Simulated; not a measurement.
A made-up structure of C3H5O (charge +1), singlet:

```
9
angstrom
C 0.0908 -1.3779 1.1174
C 0.0930 0.4260 -0.4558
C 0.4359 -0.7913 -0.2144
O -0.2067 1.6530 -0.7534
H 0.3930 2.3813 -0.5277
H -1.0346 1.8675 -1.2110
H 1.0043 -1.5165 -0.7753
H -0.6661 -2.1185 1.0695
H -0.1623 -0.6367 1.8317
```

It is relaxed with PBE-D4/def2-SVP and then PBE0-D4/def2-TZVP. Atoms count as bonded within 1.22 times the sum of their covalent radii (H–H: 0.88 Å). The end point is not checked to be a true minimum.

(1) Does its bonding change? (Judge from chemistry; the calculation decides.)

## Answers

(1) The calculation gives: Yes. Formed: C1–C2; broken: none.

Where it ends: The first stage lowers the energy by 3.94 eV in 15 steps. It ends as C₃H₅O ([OH2][C]1[CH][CH2]1), total charge +1:
C1  (-0.075, -0.801, 0.959)
C2  (-0.038, 0.128, -0.151)
C3  (0.535, -0.951, -0.486)
O4  (-0.511, 1.396, -0.628)
H5  (-0.498, 2.108, 0.043)
H6  (-0.119, 1.677, -1.479)
H7  (1.027, -1.642, -1.149)
H8  (-0.985, -1.353, 1.181)
H9  (0.613, -0.674, 1.791)
(Å)

Labels in which every atom is bracketed show which atoms are joined, not bond orders.

For scale, one of the runs: PBE0-D4/def2-TZVP relaxation, 154 basis functions, launched by `dft run in.yaml --threads 2 --pin off --events-out ev --progress --plain --max-ram 4352MiB`. Hardware: 2 CPU threads of an Arm Neoverse V2, shared host. Wall time about 16 s.
